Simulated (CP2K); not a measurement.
**S2 (SMILES S=S): PM6**

What is the vertical ionisation energy of S2 at PM6? 

Program for the calculation: CP2K 2026.2.

5 further runs of the same task are left out: 2 that didn't finish, 3 set aside as unsound or not needed.

## Step 1: The structure to begin with

S2: 2 atoms, total charge 0, spin state triplet. As SMILES, `S=S`. Geometry: the measured bond length.

Bond lengths: S1–S2 1.889 Å.

## Step 2: The energy at PM6

The input, run.inp:

```
&GLOBAL
  PROJECT run
  RUN_TYPE ENERGY
  PRINT_LEVEL MEDIUM
&END
&FORCE_EVAL
  METHOD QS
  &DFT
    CHARGE 0
    MULTIPLICITY 3
    UNRESTRICTED_KOHN_SHAM T
    ! Quickstep
    &QS
      METHOD PM6
      EPS_DEFAULT 1.0E-10
      &SE
        &COULOMB
          CUTOFF [angstrom] 50
          RC_RANGE [angstrom] 0
        &END
        &EXCHANGE
          CUTOFF [angstrom] 50
          RC_RANGE [angstrom] 0
        &END
      &END
    &END
    &POISSON
      PERIODIC NONE
      POISSON_SOLVER ANALYTIC
    &END
    &SCF
      SCF_GUESS ATOMIC
      EPS_SCF 1.0E-07
      MAX_SCF 50
      &OT ON
        MINIMIZER DIIS
        PRECONDITIONER FULL_ALL
      &END
      &OUTER_SCF
        EPS_SCF 1.0E-07
        MAX_SCF 10
      &END
    &END
    &PRINT
      &MOMENTS
        PERIODIC F
        REFERENCE COM
        MAX_MOMENT 1
      &END
      &MO_CUBES
        NLUMO 3
        NHOMO -1
        WRITE_CUBE F
      &END
      &HIRSHFELD OFF
      &END
    &END
  &END
  &SUBSYS
    &CELL
      ABC [angstrom] 16 16 17.9
      PERIODIC NONE
    &END
    &COORD
      S      0.000000     0.000000     0.000000
      S      0.000000     0.000000     1.889200
    &END
    &TOPOLOGY
      &CENTER_COORDINATES
      &END
    &END
  &END
&END
```

Command:

```
OMP_NUM_THREADS=1 cp2k.psmp run.inp > run.out
```

Output (excerpt; [...] marks lines left out):

```text
CP2K| version string:                                       CP2K version 2026.2
[...]
 GLOBAL| Method name                                                        CP2K
[...]
 GLOBAL| Run type                                                         ENERGY
[...]
                             - Atoms:                                          2
[...]
                             - Spherical basis functions:                     18
[...]
 Number of electrons:                                                          7
[...]
     1 OT DIIS     0.15E+00    0.0     0.14787359       -12.0181786677 -1.20E+01
[...]
     7 OT DIIS     0.15E+00    0.0     0.00000009       -12.7804341478 -3.94E-12
  *** SCF run converged in     7 steps ***
  Core-core repulsion energy [eV]:                            216.28268576707760
  Core Hamiltonian energy [eV]:                              -517.35574870451160
  Two-electron integral energy [eV]:                          -93.40047302454501
  Electronic energy [eV]:                                    -564.05598521678417
  Total energy [eV]:                                         -347.77329944970654
  Atomic reference energy [eV]:                               349.24479158672671
  Heat of formation [kcal/mol]:                                33.93341749855482
[...]
 SE_DIPOLE| Moment [Debye]          0.00000067       0.00000099      -0.00000091
 SE_DIPOLE| Derivative [a.u.]       0.00000000       0.00000000       0.00000000
 *** WARNING in qs_scf_post_se.F:140 :: Printing of MO cube files not ***
 *** implemented for Semi-Empirical method.                           ***
 ENERGY| Total FORCE_EVAL ( QS ) energy [hartree]            -12.780434147817669
[...]
```

It took 2.4 s on 1 thread of Intel Xeon Platinum 8259CL at 2.50GHz (Skylake/Cascade Lake), shared host; peak memory 0.18 GiB.

## Step 3: The doublet cation, same level

The input, gas.inp:

```
&GLOBAL
   PROJECT_NAME gas
   RUN_TYPE ENERGY
   PRINT_LEVEL MEDIUM
&END

&FORCE_EVAL
   METHOD QUICKSTEP
   &DFT
      CHARGE 1
      MULTIPLICITY 2
      UNRESTRICTED_KOHN_SHAM T
      # Quickstep
      &QS
         METHOD PM6
         EPS_DEFAULT 1.0E-10
         &SE
            &COULOMB
               CUTOFF [angstrom] 50
               RC_RANGE [angstrom] 0
            &END
            &EXCHANGE
               CUTOFF [angstrom] 50
               RC_RANGE [angstrom] 0
            &END
         &END
      &END
      &POISSON
         PERIODIC NONE
         POISSON_SOLVER ANALYTIC
      &END
      &SCF
         SCF_GUESS ATOMIC
         EPS_SCF 1.0E-07
         MAX_SCF 50
         &OT
            MINIMIZER DIIS
            PRECONDITIONER FULL_ALL
         &END
         &OUTER_SCF
            EPS_SCF 1.0E-07
            MAX_SCF 10
         &END
      &END
      &PRINT
         &MOMENTS
            PERIODIC F
            REFERENCE COM
            MAX_MOMENT 1
         &END
         &MO_CUBES
            NLUMO 3
            NHOMO -1
            WRITE_CUBE F
         &END
         &HIRSHFELD OFF
         &END
      &END
   &END
   # atoms, cell and kinds
   &SUBSYS
      # vacuum box
      &CELL
         ABC 16 16 17.9
         PERIODIC NONE
      &END
      &COORD
         S      0.000000     0.000000     0.000000
         S      0.000000     0.000000     1.889200
      &END
      &TOPOLOGY
         &CENTER_COORDINATES
         &END
      &END
   &END
&END
```

Command:

```
OMP_NUM_THREADS=1 cp2k.psmp -i gas.inp > gas.out 2>&1
```

Output (excerpt; [...] marks lines left out):

```text
CP2K| version string:                                       CP2K version 2026.2
[...]
 GLOBAL| Method name                                                        CP2K
[...]
 GLOBAL| Run type                                                         ENERGY
[...]
                             - Atoms:                                          2
[...]
                             - Spherical basis functions:                     18
[...]
 Number of electrons:                                                          6
[...]
     1 OT DIIS     0.15E+00    0.0     0.22780004       -11.2673033821 -1.13E+01
[...]
     8 OT DIIS     0.15E+00    0.0     0.00000007       -12.4475634754 -3.15E-12
  *** SCF run converged in     8 steps ***
  Core-core repulsion energy [eV]:                            216.28268576707760
  Core Hamiltonian energy [eV]:                              -480.31065386663937
  Two-electron integral energy [eV]:                         -149.37491941925171
  Electronic energy [eV]:                                    -554.99811357626527
  Total energy [eV]:                                         -338.71542780918764
  Atomic reference energy [eV]:                               349.24479158672671
  Heat of formation [kcal/mol]:                               242.81291626942559
[...]
 SE_DIPOLE| Moment [Debye]         -0.00000098      -0.00000076      -0.00000550
 SE_DIPOLE| Derivative [a.u.]       0.00000000       0.00000000       0.00000000
 *** WARNING in qs_scf_post_se.F:140 :: Printing of MO cube files not ***
 *** implemented for Semi-Empirical method.                           ***
 ENERGY| Total FORCE_EVAL ( QS ) energy [hartree]            -12.447563475445140
[...]
```

Run time: 2.3 s. Hardware: 1 thread of Intel Xeon Platinum 8259CL at 2.50GHz (Skylake/Cascade Lake), shared host; peak memory 0.19 GiB.

## Step 4: Summary of results

At PM6:

| quantity | value |
| --- | --- |
| triplet S2: total energy | -12.78043 Eh |
| triplet S2: dipole moment | 0.00 D |
| triplet S2: heat of formation | 33.9 kcal/mol |
| doublet cation: total energy | -12.44756 Eh |
| doublet cation: heat of formation | 242.8 kcal/mol |
| vertical ionisation energy (to the doublet cation) | 9.058 eV |

**Reading.** The vertical ionisation energy comes to 9.06 eV (209 kcal/mol).
